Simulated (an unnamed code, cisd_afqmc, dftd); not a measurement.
Barrier from CH3O (SMILES C[O], doublet) to the saddle point below; geometries are wB97X-D3(BJ)/def2-SVP stationary points, and the saddle point found need not be the lowest.
```
C
O 1 1.2143
H 1 1.1178 2 122.09
H 1 1.1178 3 115.19 2 171.07
H 1 1.8528 3 86.60 4 84.64
```
Charge 0, spin multiplicity 2.

Quantity: barrier height (electronic, no zero-point energy), in kJ/mol. Open shells are spin-unrestricted; no spin-orbit coupling. Cores are frozen in correlated methods. Rows without X2C or -DK are non-relativistic. The Monte Carlo rows (phaseless AFQMC, CISD trial, step 0.005/hartree) carry one-sigma bars that omit the constraint's bias. Outlying blocks are dropped, and bars are widened where a walk drifts. Over all cases where full CI ran beside it in this data, AFQMC minus full CI had a median of +0.1 mEh and passed +0.4 mEh in a tenth of the cases. CBS(X,Y): correlation extrapolated as X^-3, Hartree-Fock from the larger set (Q,5: extrapolated as (X+1)exp(-9√X)). A bracket is a step between two methods taken in the basis named. Functionals run without relativity, which enters their misses. 'core' is core correlation in cc-pwCVTZ, 'X2C' scalar relativity in cc-pVTZ-DK, both at CCSD(T). The UHF reference of CH3O (saddle point or complex, doublet) is spin-contaminated (<S^2> up to 0.17 over the pure value in the sets run).

```
level                                                                                   program  barrier height (kJ/mol)
--------------------------------------------------------------------------  -------------------  -----------------------
PBE0-D3(BJ)/def2-TZVPD                                                          unnamed + dftd3                    134.3
CAM-B3LYP-D3(BJ)/def2-TZVPD                                                     unnamed + dftd3                    134.4
MP2/cc-pVTZ                                                                             unnamed                    128.1
CCSD/CBS(cc-pVQZ,cc-pV5Z)                                                               unnamed                    135.0
AFQMC/CISD/cc-pVDZ                                                                   cisd_afqmc              120.2 ± 0.7
AFQMC/CISD/cc-pVTZ                                                                   cisd_afqmc              125.5 ± 1.4
CCSD(T)/CBS(cc-pVTZ,cc-pVQZ) + [AFQMC/CISD - CCSD(T)]/cc-pVTZ + core + X2C  unnamed + cisd_afqmc              123.5 ± 1.4
```

The unnamed code is a program for electronic structure.
